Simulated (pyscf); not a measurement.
HO–SiH₃ + H₂O + HF → HO–SiH₂–OH + H₂ + HF, a multi-bond step (singlet surface; H–Si, H–O, F–H broken, O–Si, H–H, F–H formed). PySCF, gas phase, ωB97X-D3(BJ)/def2-SVP geometries. Energies in eV from the separated reactants.

Small-basis levels: PySCF, no dispersion term, spherical d functions. AM1 to PM7: differences of heats of formation from MOPAC. GFN2-xTB: tblite. Cost: rough CPU time at the saddle relative to B3LYP/6-31G*, from one job on a shared machine.

| level | barrier | reaction energy | cost |
|---|---|---|---|
| HF/STO-3G | 1.80 | -0.45 | 0.05 |
| MP2/6-31G* | 0.64 | -1.23 | 0.09 |
| SVWN5/6-31G* | -1.12 | -1.17 | 0.9 |
| PBE/6-31G* | -0.20 | -1.09 | 1 |
| B3LYP/STO-3G | -0.83 | -0.82 | 0.5 |
| B3LYP/LANL2DZ | 0.39 | -0.69 | 0.7 |
| M06-2X/6-31G* | 0.19 | -1.16 | 2 |
| B3LYP/6-311+G** | 0.87 | -0.75 | 1 |
| PBE/def2-SVP | -0.20 | -0.92 | 1 |
| B3LYP/def2-SVP | 0.25 | -0.92 | 1 |
| GFN2-xTB | 0.89 | -0.78 | – |
| AM1 | 3.12 | -0.68 | – |
| ωB97M-D3(BJ)/def2-TZVP | 0.54 | -1.00 | – |

Against the last row the barrier runs from -1.66 (SVWN5/6-31G*) to +2.58 eV (AM1). At SVWN5/6-31G*, PBE/6-31G*, B3LYP/STO-3G, PBE/def2-SVP this geometry lies under the separated reactants (at B3LYP/STO-3G marginally under the products too), so the entry may be no barrier of that level: it is a single point on another level's saddle. ωB97M-D3(BJ)/def2-TZVP has limits of its own. On the reactant side the descent ends in a bound adduct, 0.42 eV under the separated species and 0.98 eV under the saddle at ωB97X-D3(BJ)/def2-TZVP. On the product side the descent ends in a bound adduct (not fully relaxed), 0.44 eV under the separated species and 2.01 eV under the saddle at ωB97X-D3(BJ)/def2-TZVP. This is the saddle that the search found; another between the same sides may lie lower.
